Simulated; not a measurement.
`C=NC(C)O` at its PBE0-D4/def2-TZVP geometry, where that method's forces vanish. Charge 0, multiplicity 1.

```xyz
12

C     1.8170    0.7491   -0.1924
N     0.6849    0.4980   -0.6769
C    -0.1228   -0.5187   -0.0386
C    -1.3213    0.1390    0.6165
O    -0.5006   -1.4634   -1.0051
H     2.4394    1.5160   -0.6527
H     2.2246    0.2296    0.6852
H     0.4536   -1.0833    0.7088
H    -1.8756    0.7239   -0.1215
H    -1.9780   -0.6294    1.0271
H    -1.0092    0.8084    1.4210
H    -0.8119   -0.9691   -1.7715
```

**Question.** What forces (eV/Å) does PBE-D4/def2-TZVPP give on these atoms? (An estimate is asked.)

**Answer.** The program gave:
```
C1   0.563  0.167  0.191
N2  -0.574  0.073 -0.441
C3  -0.019  0.127  0.184
C4  -0.043  0.056  0.063
O5   0.024 -0.689 -0.034
H6   0.157  0.166 -0.098
H7   0.116 -0.116  0.220
H8   0.132 -0.145  0.183
H9  -0.112  0.119 -0.142
H10 -0.129 -0.148  0.085
H11  0.043  0.141  0.172
H12 -0.158  0.249 -0.383
```

Wall-clock times of runs on this molecule (12 atoms): PBE-D4/def2-TZVPP single point, 1.9 s; PBE0-D4/def2-TZVPP single point, 2 s; PBE0-D4/def2-TZVP relaxation, 21 s. They ran on 4 threads of Arm Neoverse V2. The hosts were shared, so the times are rough. The program was a development build.
